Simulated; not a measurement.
Input:

Input:
```yaml
crystal:
  periodic: [false, false, false]
  atoms:
    - {symbol: C, position_ang: [-0.00765201, 0.00466428, -0.11016720]}
    - {symbol: O, position_ang: [0.06716463, -0.04072056, 1.10546523]}
    - {symbol: O, position_ang: [0.01590056, -0.01200809, -1.23171942]}
    - {symbol: H, position_ang: [-0.61860949, 0.39384354, 1.67103665]}
basis:
  gaussian:
    orbitals: def2-TZVPD
hamiltonian:
  xc: {name: r2SCAN0}
total_charge: 1
output: {forces: true}
```

Task: Predict the final energy.

Result: -188.75625 Eh (r2SCAN0/def2-TZVPD). The basis has 126 functions.
